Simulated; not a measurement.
The input, for the program:

```yaml
crystal:
  periodic: [false, false, false]
  atoms:
    - {symbol: Be, position_ang: [0.000000, 0.000000, 0.106533]}
    - {symbol: Na, position_ang: [0.000000, 0.000000, 2.783933]}
    - {symbol: H, position_ang: [0.000000, 0.000000, -2.890467]}
basis:
  gaussian: {orbitals: def2-SVP}
hamiltonian: {pseudopotentials: {relativity: none}}
correlation: {active_space: {window: {electrons: 2, orbitals: 2}, fixed_orbitals: true}}
accuracy: high
```

```sh
$ dft run in.yaml --threads 1 --pin off --events-out ev --progress --plain --max-ram 2393MiB
```

Output:

```
526 factors; integrals over basis functions are off by at most 3.6e-9 eV
mean field evaluation 1: about -4809.6671 eV, gradient 1.1e1 eV
mean field evaluation 2: about -4809.6733 eV, gradient 1.1e1 eV
mean field evaluation 4: about -4811.4345 eV, gradient 1.5e0 eV
mean field evaluation 8: about -4811.4885 eV, gradient 2.8e-3 eV
mean field evaluation 16: about -4797.6455 eV, gradient 1.8e1 eV
mean field evaluation 32: about -4811.2569 eV, gradient 3.4e0 eV
mean field -4811.48848544 eV, -176.8189404960 hartree, gradient 1.2e-8 eV, S^2 0.000000; 1 other end points of the search recorded, 0 dependent functions left out
reference -4811.48848544 eV, -176.8189404960 hartree; 8, 8 occupied and 21, 21 virtual orbitals, 526 factors
state -4811.49945587 eV, -176.8193436518 hartree
Total energy: -4811.49945587 eV, -176.8193436518 hartree
```

Natural occupations: 1.9981 0.0019.

Ran on 1 thread of Intel Xeon, shared host: 0.21 s wall, 0.09 GiB peak host memory.
